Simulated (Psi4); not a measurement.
# CH2AlN (SMILES N#[C][AlH2]): B2PLYP/2ZaPa-NR (density fitting, density fitting for correlation, sweep point 1)

What is the vertical singlet–triplet gap of CH2AlN at B2PLYP/2ZaPa-NR (density fitting, density fitting for correlation, sweep point 1)? Input form: a Python script.

The calculation is run with Psi4 1.11.

## 1. The structure to begin with

CH2AlN: 5 atoms, total charge 0, spin state singlet. As SMILES, `N#[C][AlH2]`. The shape is that of a PBE0-D4/def2-TZVP optimisation.

Bond lengths: N1–C2 1.154 Å, C2–Al3 1.938 Å, Al3–H4 1.573 Å, Al3–H5 1.572 Å. Angles: N1–C2–Al3 180.0°, C2–Al3–H4 117.0°, C2–Al3–H5 117.0°, H4–Al3–H5 126.1°.

## 2. The energy at B2PLYP/2ZaPa-NR (density fitting, density fitting for correlation, sweep point 1)

The input, ch2aln.py:

```python
import psi4

psi4.set_memory('1600 MB')
psi4.set_num_threads(1)
psi4.set_output_file('run.log', False)

mol = psi4.geometry("""
0 1
N      2.61216842    -2.54357136     2.63465616
C      1.34964240    -1.31902883     1.34510706
Al    -0.76949648     0.73699319    -0.82127497
H     -3.07968667    -0.61019257    -2.11687120
H     -0.01833034     3.59652676    -1.11985170
units bohr
symmetry c1
""")

psi4.set_options({
    'basis': '2ZaPa-NR',
    'reference': 'rks',
    'puream': True,
    'scf_type': 'df',
    'dft_radial_points': 99,
    'dft_spherical_points': 590,
    'num_frozen_docc': 7,
})

energy_value = psi4.energy('b2plyp', molecule=mol)
print(f'total energy {energy_value:.8f} hartree = {energy_value * 27.211386:.5f} eV')
```

The run is started by

```bash
$ python ch2aln.py
```

run.log:

```text
[...]
  Running in c1 symmetry.
[...]
  Nuclear repulsion =   69.014155664648129
[...]
  Multiplicity = 1
[...]
  Nalpha       = 14
  Nbeta        = 14
[...]
    Number of basis functions: 75
[...]
   @DF-RKS iter   1:  -336.07047037702574   -9.51491e-01   5.18951e-03 DIIS/ADIIS
[...]
   @DF-RKS iter   7:  -336.15705390351155   -9.93963e-08   7.51175e-07 DIIS
[...]
    Orbital Energies [Eh]
    ---------------------
    Doubly Occupied:
       1A    -57.114423     2A    -14.862245     3A    -10.642739
       4A     -4.497029     5A     -2.954060     6A     -2.948671
       7A     -2.946643     8A     -1.041524     9A     -0.596303
      10A     -0.474091    11A     -0.425120    12A     -0.416054
      13A     -0.408140    14A     -0.383053
[...]
  @DF-RKS Final Energy:  -336.15705390351155
   => Energetics <=
    Nuclear Repulsion Energy =             69.0141556646481291
    One-Electron Energy =                -600.0676500147595789
    Two-Electron Energy =                 210.0255779936024112
    DFT Exchange-Correlation Energy =     -15.1291375470024718
    Empirical Dispersion Energy =           0.0000000000000000
    VV10 Nonlocal Energy =                  0.0000000000000000
    Total Energy =                       -336.1570539035115530
[...]
 Multipole Moments:
 ------------------------------------------------------------------------------------
     Multipole            Electronic (a.u.)      Nuclear  (a.u.)        Total (a.u.)
 ------------------------------------------------------------------------------------
 L = 1.  Multiply by 2.5417464519 to convert [e a0] to [Debye]
 Dipole X            :          0.6149230           -1.4258200           -0.8108970
 Dipole Y            :         -0.5964316            1.3831863            0.7867547
 Dipole Z            :          0.6291177           -1.4576532           -0.8285355
 Magnitude           :                                                    1.4010739
[...]
```

Standard output:

```text
total energy -336.27462705 hartree = -9150.49868 eV
```

It took 3.9 s on 1 thread of AMD EPYC 9R45 (Zen 5), shared host; peak memory 0.81 GiB.

## 3. The triplet at the same level

The input, ch2aln.py:

```python
import psi4

psi4.set_memory('1600 MB')
psi4.set_num_threads(1)
psi4.core.set_output_file('psi4.out', False)

geom = psi4.geometry("""
0 3
N      2.61216842    -2.54357136     2.63465616
C      1.34964240    -1.31902883     1.34510706
Al    -0.76949648     0.73699319    -0.82127497
H     -3.07968667    -0.61019257    -2.11687120
H     -0.01833034     3.59652676    -1.11985170
units bohr
symmetry c1
""")

psi4.set_options({
    'reference': 'uks',
    'puream': True,
    'scf_type': 'df',
    'dft_radial_points': 99,
    'dft_spherical_points': 590,
    'num_frozen_docc': 7,
    'maxiter': 150,
})

E = psi4.energy("b2plyp/2ZaPa-NR")
print(f'b2plyp/2ZaPa-NR energy: {E:.10f} Eh')
```

The run is started by

```bash
$ python ch2aln.py
```

psi4.out:

```text
[...]
  Running in c1 symmetry.
[...]
  Nuclear repulsion =   69.014155664648129
[...]
  Multiplicity = 3
[...]
  Nalpha       = 15
  Nbeta        = 13
[...]
    Number of basis functions: 75
[...]
   @DF-UKS iter   1:  -335.65294026560468   -5.33961e-01   8.28979e-03 DIIS/ADIIS
[...]
   @DF-UKS iter  14:  -335.96481661234469   -3.90170e-08   6.79738e-07 DIIS
[...]
   @S^2 Observed:                2.039963067E+00
[...]
    Orbital Energies [Eh]
    ---------------------
    Alpha Occupied:
       1A    -57.113744     2A    -14.858261     3A    -10.643344
       4A     -4.499862     5A     -2.956572     6A     -2.955926
       7A     -2.950676     8A     -1.045899     9A     -0.620214
      10A     -0.528633    11A     -0.511109    12A     -0.437393
      13A     -0.414281    14A     -0.409554    15A     -0.195809
    Alpha Virtual:
      16A     -0.007376    17A      0.007688    18A      0.016990
      19A      0.017070    20A      0.023703    21A      0.030780
      22A      0.071718    23A      0.077781    24A      0.079025
      25A      0.092044    26A      0.109784    27A      0.121728
[...]
  @DF-UKS Final Energy:  -335.96481661234469
   => Energetics <=
    Nuclear Repulsion Energy =             69.0141556646481291
    One-Electron Energy =                -599.7836573782760752
    Two-Electron Energy =                 209.8905319327163568
    DFT Exchange-Correlation Energy =     -15.0858468314330949
    Empirical Dispersion Energy =           0.0000000000000000
    VV10 Nonlocal Energy =                  0.0000000000000000
    Total Energy =                       -335.9648166123446913
[...]
 Multipole Moments:
 ------------------------------------------------------------------------------------
     Multipole            Electronic (a.u.)      Nuclear  (a.u.)        Total (a.u.)
 ------------------------------------------------------------------------------------
 L = 1.  Multiply by 2.5417464519 to convert [e a0] to [Debye]
 Dipole X            :          0.3086553           -1.4258200           -1.1171647
 Dipole Y            :         -0.2996516            1.3831863            1.0835347
 Dipole Z            :          0.3157413           -1.4576532           -1.1419119
 Magnitude           :                                                    1.9303024
[...]
```

The script printed:

```text
b2plyp/2ZaPa-NR energy: -336.0833187562 Eh
```

It took 9.9 s on 1 thread of AMD EPYC 9R45 (Zen 5), shared host; peak memory 0.81 GiB.

## 4. What came out

Level: B2PLYP/2ZaPa-NR (density fitting, density fitting for correlation, sweep point 1), 7 core orbitals frozen.

| quantity | value |
| --- | --- |
| singlet: total energy | -336.27463 Eh |
| singlet: HOMO energy (SCF part's orbitals) | -10.42 eV |
| singlet: LUMO energy (SCF part's orbitals) | -1.55 eV |
| singlet: HOMO–LUMO gap (SCF part's orbitals) | 8.87 eV |
| triplet: total energy | -336.08332 Eh |
| triplet: HOMO energy (SCF part's orbitals) (highest over α and β) | -5.33 eV |
| triplet: ⟨S²⟩ | 2.040 |
| vertical energy of the triplet above the singlet | 5.206 eV |

What this shows: At this shape the triplet lies 5.21 eV (502 kJ/mol) above the singlet.
